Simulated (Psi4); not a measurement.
# CCSD(T)/6-31G(d) (spherical functions) run of C5H6 (cyclopentadiene)

What is the energy change on altering one bond length of C5H6 (cyclopentadiene) at CCSD(T)/6-31G* (spherical functions)? 

The calculation is run with Psi4 1.11.

## Step 1: The molecule

C5H6: 11 atoms, total charge 0, spin state singlet. SMILES: `C1=CCC=C1`. The coordinates come from a PBE0-D4/def2-TZVP relaxation.

Bond lengths: C1–C2 1.342 Å, C2–C3 1.493 Å, C3–C4 1.493 Å, C1–C5 1.460 Å, C4–C5 1.342 Å, C1–H6 1.082 Å, C2–H7 1.081 Å, C3–H8 1.098 Å, C3–H9 1.098 Å, C4–H10 1.081 Å, C5–H11 1.082 Å. Some angles: C1–C2–C3 109.1°, C2–C1–C5 109.2°, C2–C3–C4 103.4°, C3–C4–C5 109.1°, C1–C5–C4 109.2°, C1–C2–H7 126.8°, C3–C2–H7 124.1°, C2–C1–H6 126.1°, C5–C1–H6 124.7°, C2–C3–H8 112.0°.

## Step 2: The energy at CCSD(T)/6-31G(d) (spherical functions)

The input, c5h6.xyz:

```xyz
11
C5H6
C     -1.190900     0.435600    -0.253200
C     -0.728000     0.015400     0.934400
C      0.696000    -0.404800     0.781800
C      0.975900    -0.162000    -0.664000
C     -0.129400     0.325400    -1.248800
H     -2.189500     0.800700    -0.455900
H     -1.275300    -0.023600     1.866100
H      0.845500    -1.456900     1.058000
H      1.366100     0.173100     1.432000
H      1.927600    -0.357200    -1.138600
H     -0.232600     0.597500    -2.291400
```

The input, calc.py:

```python
import psi4

psi4.set_memory('1600 MB')
psi4.set_num_threads(1)
psi4.set_output_file('output.dat', False)

with open('c5h6.xyz') as f:
    atoms = ''.join(f.readlines()[2:])
geom = psi4.geometry('0 1\n' + atoms + 'symmetry c1\nno_reorient\nno_com')

psi4.set_options({
    'basis': '6-31G*',
    'puream': True,
    'e_convergence': 1e-09,
    'd_convergence': 1e-08,
    'scf_type': 'pk',
    'num_frozen_docc': 5,
})

E, wfn = psi4.energy('ccsd(t)', molecule=geom, return_wfn=True)
print(f'ccsd(t) energy: {E:.10f} Eh')
```

On the command line:

```console
python calc.py
```

output.dat:

```text
[...]
  Running in c1 symmetry.
[...]
  Nuclear repulsion =  157.413912324004372
[...]
  Multiplicity = 1
[...]
  Nalpha       = 18
  Nbeta        = 18
[...]
    Number of basis functions: 82
[...]
   @RHF iter   1:  -192.68722029488947   -4.48406e-01   4.61696e-03 ADIIS/DIIS
[...]
   @RHF iter  11:  -192.78999553096295   -4.97380e-12   6.00519e-09 DIIS
[...]
    Orbital Energies [Eh]
    ---------------------
    Doubly Occupied:
       1A    -11.222156     2A    -11.220533     3A    -11.219908
       4A    -11.218120     5A    -11.218046     6A     -1.149116
       7A     -0.959183     8A     -0.951565     9A     -0.749438
      10A     -0.721896    11A     -0.691304    12A     -0.588632
      13A     -0.554950    14A     -0.522008    15A     -0.503731
      16A     -0.498728    17A     -0.407203    18A     -0.301327
[...]
  @RHF Final Energy:  -192.78999553096295
   => Energetics <=
    Nuclear Repulsion Energy =            157.4139123240043716
    One-Electron Energy =                -571.0121284024605757
    Two-Electron Energy =                 220.8082205474932209
    Total Energy =                       -192.7899955309629547
[...]
 Multipole Moments:
 ------------------------------------------------------------------------------------
     Multipole            Electronic (a.u.)      Nuclear  (a.u.)        Total (a.u.)
 ------------------------------------------------------------------------------------
 L = 1.  Multiply by 2.5417464519 to convert [e a0] to [Debye]
 Dipole X            :          3.5143666           -3.4328765            0.0814901
 Dipole Y            :         -1.9206280            1.8730965           -0.0475314
 Dipole Z            :          4.3036171           -4.2114436            0.0921734
 Magnitude           :                                                    0.1318932
[...]
      * MP2 total energy                      = -193.417796555374565
[...]
      * CCSD total energy                     = -193.460129890490293
[...]
      * CCSD(T) total energy                  = -193.486782085243874
```

Standard output:

```text
ccsd(t) energy: -193.4867820852 Eh
```

Run time: 28 s. Hardware: 1 thread of Intel Xeon Platinum 8488C (Sapphire Rapids), shared host; peak memory 0.46 GiB.

## Step 3: The distorted shape at the same level

The input, calc.dat:

```
memory 1.6 GB

molecule geom {
  C     -1.175422     0.394790    -0.096830
  C     -0.712522    -0.025410     1.090770
  C      0.711478    -0.445610     0.938170
  C      0.991378    -0.202810    -0.507630
  C     -0.113922     0.284590    -1.092430
  H     -2.174022     0.759890    -0.299530
  H     -1.259822    -0.064410     2.022470
  H      0.860978    -1.497710     1.214370
  H      1.381578     0.132290     1.588370
  H      1.943078    -0.398010    -0.982230
  H     -0.232600     0.597500    -2.291400
  symmetry c1
  no_reorient
  no_com
}

set {
  basis           6-31G*
  puream          true
  e_convergence   1e-09
  d_convergence   1e-08
  scf_type        pk
  num_frozen_docc 5
}

energy("ccsd(t)")
print_variables()
```

On the command line:

```console
psi4 -n 1 calc.dat calc.out
```

calc.out:

```text
[...]
  Running in c1 symmetry.
[...]
  Nuclear repulsion =  156.745752892450753
[...]
  Multiplicity = 1
[...]
  Nalpha       = 18
  Nbeta        = 18
[...]
    Number of basis functions: 82
[...]
   @RHF iter   1:  -192.67041902462097   -5.17323e-01   4.63569e-03 ADIIS/DIIS
[...]
   @RHF iter  13:  -192.77445151104180   -2.33058e-12   3.13335e-09 DIIS
[...]
    Orbital Energies [Eh]
    ---------------------
    Doubly Occupied:
       1A    -11.238233     2A    -11.224057     3A    -11.222690
       4A    -11.220416     5A    -11.219981     6A     -1.150463
       7A     -0.959434     8A     -0.948611     9A     -0.748840
      10A     -0.713872    11A     -0.678383    12A     -0.590290
      13A     -0.547759    14A     -0.523659    15A     -0.502363
      16A     -0.488220    17A     -0.408986    18A     -0.302950
[...]
  @RHF Final Energy:  -192.77445151104180
   => Energetics <=
    Nuclear Repulsion Energy =            156.7457528924507528
    One-Electron Energy =                -569.6619908249031141
    Two-Electron Energy =                 220.1417864214105578
    Total Energy =                       -192.7744515110418035
[...]
 Multipole Moments:
 ------------------------------------------------------------------------------------
     Multipole            Electronic (a.u.)      Nuclear  (a.u.)        Total (a.u.)
 ------------------------------------------------------------------------------------
 L = 1.  Multiply by 2.5417464519 to convert [e a0] to [Debye]
 Dipole X            :          2.4943512           -2.4091551            0.0851961
 Dipole Y            :          0.7654589           -0.8260938           -0.0606348
 Dipole Z            :         -5.9868947            6.1309330            0.1440382
 Magnitude           :                                                    0.1779943
[...]
      * MP2 total energy                      = -193.405162332322277
[...]
      * CCSD total energy                     = -193.448024783139374
[...]
      * CCSD(T) total energy                  = -193.475134046939985
[...]
```

It took 28 s on 1 thread of Intel Xeon Platinum 8488C (Sapphire Rapids), shared host; peak memory 0.47 GiB.

## Step 4: Outcome

Level: CCSD(T)/6-31G* (spherical functions), 5 core orbitals frozen.

| quantity | value |
| --- | --- |
| first shape: total energy | -193.48678 Eh |
| first shape: HOMO energy (Hartree–Fock orbitals) | -8.20 eV |
| first shape: LUMO energy (Hartree–Fock orbitals) | 3.79 eV |
| first shape: HOMO–LUMO gap (Hartree–Fock orbitals) | 11.99 eV |
| first shape: correlation energy (5 core orbitals frozen) | -696.8 mEh |
| first shape: (T) correction | -26.65 mEh |
| first shape: T1 diagnostic | 0.011 |
| distorted shape: total energy | -193.47513 Eh |
| distorted shape: HOMO energy (Hartree–Fock orbitals) | -8.24 eV |
| distorted shape: LUMO energy (Hartree–Fock orbitals) | 3.77 eV |
| distorted shape: HOMO–LUMO gap (Hartree–Fock orbitals) | 12.01 eV |
| distorted shape: correlation energy (5 core orbitals frozen) | -700.7 mEh |
| distorted shape: (T) correction | -27.11 mEh |
| distorted shape: T1 diagnostic | 0.011 |
| energy change with the C5–H11 bond stretched from 1.082 to 1.245 Å | 0.317 eV |

With the C5–H11 bond stretched from 1.082 to 1.245 Å the energy rises by 0.32 eV (7.3 kcal/mol). The first shape isn't relaxed at this level, so the change isn't measured from a minimum. The triples (first shape) make up 3.8 % of the correlation energy. The triples (distorted shape) make up 3.9 % of the correlation energy.
